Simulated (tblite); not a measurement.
**BSiH4Cl (SMILES B[SiH2]Cl): IPEA1-xTB**

Aim: the vertical ionisation energy of BSiH4Cl at IPEA1-xTB, from 2 runs. 

Program for the calculation: tblite 0.8.0.

19 further runs of the same task are left out: 19 set aside as unsound or not needed.

### Step 1. Starting point

BSiH4Cl: 7 atoms, total charge 0, spin state singlet. SMILES: `B[SiH2]Cl`. Geometry: relaxed at GFN2-xTB.

Bond lengths: B1–Si2 1.957 Å, Si2–Cl3 2.042 Å, B1–H4 1.170 Å, B1–H5 1.168 Å, Si2–H6 1.473 Å, Si2–H7 1.470 Å. Angles: B1–Si2–Cl3 111.7°, B1–Si2–H6 113.5°, B1–Si2–H7 117.1°, Cl3–Si2–H6 104.9°, Cl3–Si2–H7 103.7°, Si2–B1–H4 120.8°, Si2–B1–H5 122.2°, H6–Si2–H7 104.7°, H4–B1–H5 116.9°.

### Step 2. Energy and gradient at IPEA1-xTB

Contents of geom.xyz:

```xyz
7

B     -1.026860     0.006680    -0.684740
Si     0.568560    -0.127100     0.440740
Cl     1.802120     1.482290     0.196430
H     -1.560410    -0.954070    -1.085280
H     -1.506370     1.034260    -0.966130
H      0.270230    -0.161740     1.883040
H      1.452720    -1.280330     0.215940
```

Contents of calc.py:

```python
# IPEA1-xTB energy and gradient
import json
import numpy as np
from tblite.interface import Calculator
from tblite.interface import symbols_to_numbers

symbols = list(map(str, np.loadtxt("geom.xyz", skiprows=2, usecols=0, dtype=str, ndmin=1)))
numbers = np.array(symbols_to_numbers(symbols))
positions = np.loadtxt("geom.xyz", skiprows=2, usecols=(1, 2, 3), ndmin=2) / 0.5291772

calculator = Calculator("IPEA1-xTB", numbers, positions, charge=0, uhf=0)
calculator.set("verbosity", 0)
calculator.set("accuracy", 0.1)
calculator.add("spin-polarization", 1.0)
res = calculator.singlepoint()

print(f"E(total): {res.get('energy') * 2625.4996:.8f} kJ/mol")
eps = np.atleast_2d(res.get("orbital-energies")) * 27.211386
occ = np.atleast_2d(res.get("orbital-occupations"))
filled = occ.sum(axis=0) if eps.shape[0] == 1 else occ[0]
homo = np.nonzero(filled > 0.5)[0].max()
print(f"HOMO {eps[0, homo]:.4f} eV")
if homo + 1 < eps.shape[1]:
    print(f"LUMO {eps[0, homo + 1]:.4f} eV, gap {eps[0, homo + 1] - eps[0, homo]:.4f} eV")
mu = res.get("dipole") * 2.541746
print(f"dipole: {np.linalg.norm(mu):.4f} D, components " + " ".join(f"{c:.4f}" for c in mu))
q = res.get("charges")
g = res.get("gradient")
print("atom     charge      dE/dx        dE/dy        dE/dz   (Eh/bohr)")
for i, s in enumerate(symbols):
    print(f"{s:<2}{i + 1:<3} {q[i]:9.4f} {g[i, 0]:12.7f} {g[i, 1]:12.7f} {g[i, 2]:12.7f}")
print(f"gradient norm {np.linalg.norm(g):.6f} Eh/bohr")
out = {k: np.asarray(res.get(k)).tolist() for k in ("energy", "gradient", "charges", "dipole", "orbital-energies", "orbital-occupations")}
out.update(symbols=symbols, positions=(positions * 0.529177210903).tolist())
json.dump(out, open("results.json", "w"))
```

Launch:

```bash
$ python calc.py
```

What it wrote:

```text
E(total): -26656.60142100 kJ/mol
HOMO -12.6366 eV
LUMO -9.8021 eV, gap 2.8345 eV
dipole: 2.2213 D, components -1.7383 -1.3575 -0.2636
atom     charge      dE/dx        dE/dy        dE/dz   (Eh/bohr)
B 1     -0.0429   -0.0052663    0.0049732   -0.0055541
Si2      0.1901   -0.0400396   -0.0111053   -0.0209361
Cl3     -0.0850    0.0147288    0.0197252   -0.0029479
H 4      0.0021    0.0119980    0.0089677    0.0091533
H 5      0.0083    0.0100734   -0.0123717    0.0065451
H 6     -0.0337   -0.0009916    0.0000922    0.0152413
H 7     -0.0389    0.0094973   -0.0102814   -0.0015017
gradient norm 0.062449 Eh/bohr
```

It took 0.14 s on 1 thread of Arm Neoverse V1, shared host.

### Step 3. The doublet cation

Contents of calc.py:

```python
import json
import numpy as np
from tblite.interface import Calculator

symbols = ["B", "Si", "Cl", "H", "H", "H", "H"]
numbers = np.array([5, 14, 17, 1, 1, 1, 1])
positions = np.array([
    [-1.026860, 0.006680, -0.684740],
    [0.568560, -0.127100, 0.440740],
    [1.802120, 1.482290, 0.196430],
    [-1.560410, -0.954070, -1.085280],
    [-1.506370, 1.034260, -0.966130],
    [0.270230, -0.161740, 1.883040],
    [1.452720, -1.280330, 0.215940],
]) / 0.5291772  # angstrom to bohr

calculator = Calculator("IPEA1-xTB", numbers, positions, charge=1, uhf=1)
calculator.set("accuracy", 0.1)
calculator.add("spin-polarization", 1.0)
res = calculator.singlepoint()

print(f"Total energy: {res.get('energy') * 627.5095:.8f} kcal/mol")
eps = np.atleast_2d(res.get("orbital-energies")) * 27.211386
occ = np.atleast_2d(res.get("orbital-occupations"))
filled = occ.sum(axis=0) if eps.shape[0] == 1 else occ[0]
homo = np.nonzero(filled > 0.5)[0].max()
print("  MO   occupation   energy/eV")
for i in range(max(0, homo - 4), min(eps.shape[1], homo + 5)):
    print(f"{i + 1:4d} {filled[i]:10.4f} {eps[0, i]:12.4f}")
mu = res.get("dipole") * 2.541746
print(f"Dipole moment: {np.linalg.norm(mu):.4f} D, components " + " ".join(f"{c:.4f}" for c in mu))
q = res.get("charges")
g = res.get("gradient")
print("atom     charge      dE/dx        dE/dy        dE/dz   (Eh/bohr)")
for i, s in enumerate(symbols):
    print(f"{s:<2}{i + 1:<3} {q[i]:9.4f} {g[i, 0]:12.7f} {g[i, 1]:12.7f} {g[i, 2]:12.7f}")
print(f"gradient norm {np.linalg.norm(g):.6f} Eh/bohr")
out = {k: np.asarray(res.get(k)).tolist() for k in ("energy", "gradient", "charges", "dipole", "orbital-energies", "orbital-occupations")}
out.update(symbols=symbols, positions=(positions * 0.529177210903).tolist())
json.dump(out, open("results.json", "w"))
```

Launch:

```bash
$ python calc.py
```

What it wrote:

```text
------------------------------------------------------------
  cycle        total energy    energy error   density error
------------------------------------------------------------
      1     -9.565295849826  -9.6588006E+00   2.9492885E-01
      2     -9.587126123922  -2.1830274E-02   1.8146373E-01
      3     -9.576971413292   1.0154711E-02   1.1339908E-01
      4     -9.605432875213  -2.8461462E-02   2.8513076E-02
      5     -9.606639731358  -1.2068561E-03   1.4934050E-02
      6     -9.607299135778  -6.5940442E-04   3.6292372E-03
      7     -9.607325069951  -2.5934173E-05   3.0868988E-03
      8     -9.607326692977  -1.6230264E-06   1.8320456E-03
      9     -9.607332052072  -5.3590945E-06   4.3557405E-04
     10     -9.607332254308  -2.0223581E-07   8.0457432E-05
     11     -9.607332233289   2.1018245E-08   1.2491170E-04
     12     -9.607332254343  -2.1053255E-08   7.0154756E-05
     13     -9.607332262056  -7.7132221E-09   1.4630376E-05
     14     -9.607332262331  -2.7525182E-10   3.4484356E-06
     15     -9.607332262381  -4.9455551E-11   1.2079339E-06
------------------------------------------------------------

 total:                                   0.007 sec
Total energy: -6028.69226430 kcal/mol
  MO   occupation   energy/eV
   5     1.0000     -18.4863
   6     1.0000     -18.4230
   7     1.0000     -18.2496
   8     1.0000     -17.5986
   9     1.0000     -17.3864
  10     0.0000     -15.0127
  11     0.0000     -11.9617
  12     0.0000     -10.4564
  13     0.0000      -8.9918
Dipole moment: 1.6362 D, components -1.1513 -1.1313 0.2682
atom     charge      dE/dx        dE/dy        dE/dz   (Eh/bohr)
B 1      0.1169    0.0180219    0.0015282    0.0065735
Si2      0.4342   -0.0631826   -0.0215104   -0.0236511
Cl3      0.1018    0.0249688    0.0302653   -0.0028394
H 4      0.0997    0.0009032    0.0173269    0.0028726
H 5      0.0984    0.0007256   -0.0181962   -0.0003112
H 6      0.0888    0.0098847   -0.0041444    0.0104541
H 7      0.0602    0.0086783   -0.0052694    0.0069015
gradient norm 0.089151 Eh/bohr
```

It took 0.14 s on 1 thread of Arm Neoverse V1, shared host.

### Step 4. Results

At IPEA1-xTB:

| quantity | value |
| --- | --- |
| singlet BSiH4Cl: total energy | -10.15296 Eh |
| singlet BSiH4Cl: dipole moment | 2.22 D |
| singlet BSiH4Cl: HOMO energy | -12.64 eV |
| singlet BSiH4Cl: LUMO energy | -9.80 eV |
| singlet BSiH4Cl: HOMO–LUMO gap | 2.83 eV |
| singlet BSiH4Cl: largest force on an atom | 2.393 eV/Å |
| doublet cation: total energy | -9.60733 Eh |
| doublet cation: HOMO energy (as the program lists it) | -17.39 eV |
| doublet cation: LUMO energy (as the program lists it) | -15.01 eV |
| doublet cation: largest force on an atom | 3.641 eV/Å |
| vertical ionisation energy (to the doublet cation) | 14.847 eV |

The vertical ionisation energy comes to 14.85 eV (1433 kJ/mol). The largest force (singlet BSiH4Cl) is 2.39 eV/Å: the shape isn't a stationary point for this species at this level. xTB total energies overstate such differences by several eV unless an empirical shift is taken off; none is applied here. Mulliken charges (doublet cation) run from +0.06 on H7 to +0.43 on Si2.
